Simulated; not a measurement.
```xyz
7

O    -1.925    0.075    0.028
C    -0.909    0.215   -0.748
C     0.399   -0.049   -0.198
O     1.261    0.953   -0.254
S     0.723   -1.595    0.233
H    -1.679   -0.206    0.937
H     2.130    0.607    0.002
```

The species carries charge 0 and has multiplicity 1. The bonds changed during the relaxation, so this is another structure than the one it started from.

Task: List the PBE0/def2-TZVPP orbital energies in eV (the Gaussian-basis code of the program). (Estimate.)

Result: Computed: Occupied: -2422.42, -525.56, -524.95, -281.91, -280.96, -217.76, -161.59, -161.52, -161.40, -31.90, -31.36, -22.82, -19.86, -18.44, -16.26, -14.00, -13.57, -12.69, -12.32, -11.02, -8.49, -7.61, -6.81. Lowest empty: -2.73, -1.01, 0.64, 1.10, 2.36, 4.02, 4.46, 4.93.
